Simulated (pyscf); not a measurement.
PySCF, gas phase, ωB97X-D3(BJ)/def2-SVP geometries. MP2 and CC: frozen core, UHF for open shells. ΔMP2 is the change of the MP2 total energy from the triple- to the quadruple-zeta basis.

Task: For the elementary gas-phase step NH₂• + HCl → NH₃ + Cl• (doublet surface; Cl–H broken, H–N formed), what barrier and reaction energy does CCSD(T)/def2-TZVPP + ΔMP2(QZVPP) give, measured from the separated reactants?

Result: ΔE‡ = -1.2 kcal/mol, ΔE = -8.4 kcal/mol. Zero-point energy shifts the barrier by +1.5 kcal/mol. It is a hydrogen abstraction, with an imaginary mode of 591i cm⁻¹. On the reactant side the descent ends in a complex, 6.9 kcal/mol under the separated species and 3.3 kcal/mol under the saddle at ωB97X-D3(BJ)/def2-TZVP. On the product side the descent ends in a bound adduct, 10.5 kcal/mol under the separated species and 14.9 kcal/mol under the saddle at ωB97X-D3(BJ)/def2-TZVP. At CCSD(T) the saddle lies under the separated reactants, which points to a path from their complex (located at ωB97X-D3(BJ) alone). At ωB97X-D3(BJ) the barrier from the zero used here is -3.6 kcal/mol. This is the saddle that the search found; another between the same sides may lie lower. The angle at the transferred H is 148°. The CCSD(T) − MP2 part came from the unnamed code, without density fitting, on the same reference. Left out: the spin-orbit lowering of Cl.
